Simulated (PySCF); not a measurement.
## The electron affinity along the alkali metals

All values are computed (PySCF 2.14, energy differences of UHF-based or UKS calculations, no spin-orbit coupling). Values in eV. The last column holds reference values (measured affinities from photodetachment; the arrow runs from anion to atom). Unmarked ones compare directly (S terms, centres of terms, or small fine structure); those marked * lie between the lowest fine-structure levels and include a spin-orbit shift.

```tsv
element	configurations	UHF	SCS-MP2 (valence)	MP2 (valence and next inner shell)	SCS-MP2 (valence and next inner shell)	CCSD (valence)	FCI (valence)	reference
Li (aug-cc-pCVTZ-DK with one added diffuse shell each of s, p, d, f type, spin-free X2C)	[He] 2s2 → [He] 2s1	-0.124	0.451	0.358	0.453	0.615	0.615	0.618
K (aug-cc-pwCVTZ-X2C with one added diffuse shell each of s, p, d, f type, spin-free X2C)	[Ar] 4s2 → [Ar] 4s1	-0.081	0.379	0.339	0.407	0.493	0.493	0.501
Rb (aug-cc-pwCVTZ-X2C with one added diffuse shell each of s, p, d, f type, spin-free X2C)	[Kr] 5s2 → [Kr] 5s1	-0.073	0.364	0.342	0.402	0.468	0.468	0.486
Cs (aug-cc-pwCVTZ-X2C with one added diffuse shell each of s, p, d, f type, spin-free X2C)	[Xe] 6s2 → [Xe] 6s1	-0.065	0.348	0.340	0.394	0.445	0.445	0.472
Fr (aug-cc-pwCVTZ-X2C with one added diffuse shell each of s, p, d, f type, spin-free X2C)	[Rn] 7s2 → [Rn] 7s1	-0.058	0.343	n/a	n/a	0.422	0.422	n/a
```

Question: Which of these methods has the smallest mean absolute error against the measured values here?

Answer: CCSD (valence), with 0.014 eV.

```json
{"method": "UHF", "elements": "4", "mean error (eV)": "-0.605", "mean absolute error (eV)": "0.605", "largest error (eV)": "-0.742"}
{"method": "SCS-MP2 (valence)", "elements": "4", "mean error (eV)": "-0.134", "mean absolute error (eV)": "0.134", "largest error (eV)": "-0.167"}
{"method": "MP2 (valence and next inner shell)", "elements": "4", "mean error (eV)": "-0.175", "mean absolute error (eV)": "0.175", "largest error (eV)": "-0.260"}
{"method": "SCS-MP2 (valence and next inner shell)", "elements": "4", "mean error (eV)": "-0.105", "mean absolute error (eV)": "0.105", "largest error (eV)": "-0.165"}
{"method": "CCSD (valence)", "elements": "4", "mean error (eV)": "-0.014", "mean absolute error (eV)": "0.014", "largest error (eV)": "-0.027"}
{"method": "FCI (valence)", "elements": "4", "mean error (eV)": "-0.014", "mean absolute error (eV)": "0.014", "largest error (eV)": "-0.027"}
```

Errors include the incompleteness of the basis and the frozen core.

"Valence" correlates the outer s and p shells and, in groups 3 to 12 and the f block, the outer d or f shell, open or full, or the next shell where the ion has no valence electron left; the wider scheme adds the next inner shell.
